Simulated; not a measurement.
The volume per atom in a series of structures.

Cell A: Be (hcp, P6₃/mmc), 2 atoms in the cell, k-point mesh 30×30×16 on the run's own vectors.
```
Be
1.0
    2.26418     0.00000     0.00000
   -1.13209     1.96084     0.00000
    0.00000     0.00000     3.56301
Be
2
Cartesian
  0.00000   1.30723   2.67225
  1.13209   0.65361   0.89075
```

Cell B: Be (diamond, Fd-3m), 2 atoms in the cell; this is a structure built by hand that this text hasn't matched to a measured one, k-point mesh 22×22×22 on the run's own vectors.
```yaml
crystal:
  lattice:
    - [0.00000, 2.44936, 2.44936]
    - [2.44936, 0.00000, 2.44936]
    - [2.44936, 2.44936, 0.00000]
  atoms:
    - { symbol: Be, position: [0.00000, 0.00000, 0.00000] }
    - { symbol: Be, position: [0.25000, 0.25000, 0.25000] }
```

Plane-wave PAW calculations with the program, its default PAW set. Each column's cells are at rest at that level. The structures are the rest points that the relaxations reached, not proven lowest. The meshes named are those of the closing points.

Values (Å³):

```tsv
cell	PBE	r2SCAN (own geometry)
A	7.91	7.91
B	14.69	14.99
```

With PBE the value of B exceeds that of A by 6.78 Å³. With r2SCAN (own geometry) the value of B exceeds that of A by 7.08 Å³.
